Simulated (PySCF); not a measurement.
**Broadened absorption spectrum of C5H5F**

C5H5F.
Geometry (GFN2-xTB, Å), atoms numbered from 1 in this order:
```
atom  x, y, z in Å
C1     2.564   -0.254    0.048
C2     1.339    0.152    0.065
C3     0.097    0.559    0.082
C4    -1.034   -0.326   -0.084
C5    -2.288    0.106   -0.064
F6    -3.326   -0.733   -0.223
H7     3.076   -0.562    0.946
H8     3.136   -0.301   -0.866
H9    -0.120    1.610    0.227
H10   -0.830   -1.377   -0.230
H11   -2.609    1.128    0.074
```

The calculation used TDDFT B3LYP/def2-SVPD, vertical, gas phase, core orbitals frozen in the response in PySCF 2.14.0, density-fitted response routines.

Computed states:

```
state  E (eV)       f
   S1    5.11  0.0000
   S2    5.65  0.0001
   S3    5.80   0.780
   S4    6.22  0.0000
   S5    6.50  0.0024
   S6    6.76  0.0027
   S7    6.86  0.0081
   S8    7.33  0.0046
```

Broadening: Gaussians 0.25 eV wide at half height, area fixed by f = 4.319×10⁻⁹ ∫ε dν̃. The cross-section is σ = 3.8235×10⁻²¹ ε cm², given in Mb (10⁻¹⁸ cm²). The width is an assumption, not a result. The curve ends short of the highest state used, and states not computed would add to its high-energy end.

Q: What does the envelope look like, and where are its maxima?

A: 
| E (eV) | σ (Mb) |
| --- | --- |
| 4.73 | 0.00 |
| 4.79 | 0.00 |
| 4.84 | 0.00 |
| 4.90 | 0.00 |
| 4.96 | 0.00 |
| 5.02 | 0.00 |
| 5.07 | 0.00 |
| 5.13 | 0.00 |
| 5.19 | 0.00 |
| 5.24 | 0.00 |
| 5.30 | 0.01 |
| 5.36 | 0.07 |
| 5.42 | 0.62 |
| 5.47 | 2.93 |
| 5.53 | 14.10 |
| 5.59 | 49.36 |
| 5.65 | 125.66 |
| 5.70 | 214.52 |
| 5.76 | 304.15 |
| 5.82 | 313.34 |
| 5.87 | 251.67 |
| 5.93 | 144.36 |
| 5.99 | 60.17 |
| 6.05 | 18.22 |
| 6.10 | 5.28 |
| 6.16 | 0.91 |
| 6.22 | 0.15 |
| 6.27 | 0.12 |
| 6.33 | 0.29 |
| 6.39 | 0.60 |
| 6.45 | 0.92 |
| 6.50 | 1.07 |
| 6.56 | 1.10 |
| 6.62 | 1.25 |
| 6.67 | 1.73 |
| 6.73 | 2.76 |

Maxima: 214 nm (5.80 eV), ε about 84000, made up of S3 (100%) (ε in L mol⁻¹ cm⁻¹; maxima over ε = 5, shares over 10%). At its high-energy end, 6.73 eV, the curve is still rising (ε about 720, from S6 and S7).

Q: Coming from long wavelengths, where does ε first pass 100 L mol⁻¹ cm⁻¹?

A: At about 229 nm (5.41 eV), 0.30 eV above S1.

Q: What would ε be at 5.80 eV, the highest of these maxima, with half the width (0.125 eV)?

A: About 168000 L mol⁻¹ cm⁻¹ against 84100, a factor of about 1.99; a lone state at its own centre would give exactly 2.

Q: On this curve, what absorbance would a 10⁻³ mol/L sample give at 222 nm over a 1 cm path?

A: 222 nm is 5.585 eV, where ε is about 12000 L mol⁻¹ cm⁻¹, so A = ε c l ≈ 12 (Beer–Lambert, with the gas-phase spectrum and the assumed width).

One conformer stands for the species.

Time and hardware: the TDDFT B3LYP/def2-SVPD run behind this (11 atoms in its input) took 27 s (wall time) on one thread of AMD EPYC 7R43, with a peak memory of 0.69 GiB. The host was shared with other jobs, which can slow a run.
